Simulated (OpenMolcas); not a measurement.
# [NO2]+ (SMILES O=[N+]=O): a chain of runs, part 2 of 2

OpenMolcas 26.06. The steps go on from the part before.

### 5 A single-point energy at SC-NEVPT2(6,6)/STO-3G (run 4)

The input, step4.input:

```
&GATEWAY
  BasLib = $CurrDir
  Coord
  3
  angstrom
  O       -0.859454       1.390478      -0.314361
  N       -0.286484       0.463448      -0.104781
  O        0.572990      -0.927010       0.209580
  Basis = STO-3G
  Group = NoSym

&SEWARD

&RASSCF
  FileOrb = $CurrDir/step2.RasOrb
  Spin = 1
  Nactel = 6 0 0
  Inactive = 8
  Ras2 = 6
  OrbListing = Nothing

&CASPT2
  SC-NEVPT2
  Frozen = 3
```

The basis set STO-3G is read from a file made from the Basis Set Exchange's data (not shown).

Run with:

```sh
$ export MOLCAS_MEM=1860
$ pymolcas step4.input > step4.log
```

Standard output, cut to the lines that bear on the results:

```text
--- Start Module: gateway ---
[...]
--- Stop Module: gateway /rc=_RC_ALL_IS_WELL_ ---
[...]
      Basis functions           15
[...]
--- Start Module: rasscf ---
[...]
      Number of active orbitals                  6
[...]
      Spin quantum number                      0.0
[...]
      Active orbitals                            6
[...]
      Number of CSFs                           175
[...]
      Number of root(s) required                 1
[...]
      Convergence after  4 iterations
[...]
      printout of CI-coefficients larger than  0.05 for root  1
      energy=    -201.028354
      conf/sym  111111     Coeff  Weight
             1  222000  -0.84812 0.71930
            11  220200   0.06217 0.00387
            13  220020   0.40282 0.16226
            18  2udud0   0.17360 0.03014
            29  202200   0.09713 0.00943
            38  ud2u0d   0.06532 0.00427
[...]
      Natural orbitals and occupation numbers for root  1
      sym 1:   1.890738   1.912611   1.585181   0.092602   0.408216   0.110653
      ************************************************************************************************************************
      *                                                    Final results                                                     *
[...]
::    RASSCF root number  1 Total energy:   -201.02835422
[...]
      Total electronic charge=   22.000000
      Total            charge=    1.000000
[...]
      Dipole Moment (debye):
      Origin of the operator (angstrom)=   -0.1868    0.3023   -0.0683
                   X=  3.7651E-01               Y= -6.0912E-01               Z=  1.3770E-01           Total=  7.2921E-01
      Center of Charge (angstrom)
[...]
--- Stop Module: rasscf /rc=_RC_ALL_IS_WELL_ ---
--- Start Module: caspt2 ---
[...]
 ###    WARNING: User changed nr of frozen orbitals.                         ###
 ###############################################################################
[...]
      E2 (Variational):          -0.0803250829
[...]
      E2 (Variational):          -0.0794721918
      Total energy:            -201.1078264113
[...]
      Reference weight:           0.96596
[...]
::    SC-NEVPT2 Root  1     Total energy:   -201.10782641
[...]
--- Stop Module: caspt2 /rc=_RC_ALL_IS_WELL_ ---
[...]
```

Wall time 1.9 s (1 thread of Arm Neoverse V1, shared host); peak memory 0.37 GiB.

### 6 What came out

What follows sums up all 2 parts.

| quantity | value |
| --- | --- |
| run 1, UHF/STO-3G: total energy | -200.90566 Eh |
| run 1, UHF/STO-3G: HOMO energy | -18.95 eV |
| run 1, UHF/STO-3G: LUMO energy | -7.28 eV |
| run 1, UHF/STO-3G: HOMO–LUMO gap | 11.67 eV |
| run 1, UHF/STO-3G: ⟨S²⟩ | 0.981 |
| run 2, CASSCF(6,6)/STO-3G: total energy | -201.02835 Eh |
| run 4, SC-NEVPT2(6,6)/STO-3G: total energy | -201.10783 Eh |
| run 3, CASPT2(6,6)/STO-3G | no result (crashed) |

In words: ⟨S²⟩ (run 1, UHF/STO-3G) is 0.98 where a pure singlet has 0.00: the reference is spin-contaminated. Mulliken charges (run 1, UHF/STO-3G) run from +0.17 on O3 to +0.52 on N2; they depend strongly on the basis. 1 of the 4 runs did not end normally.
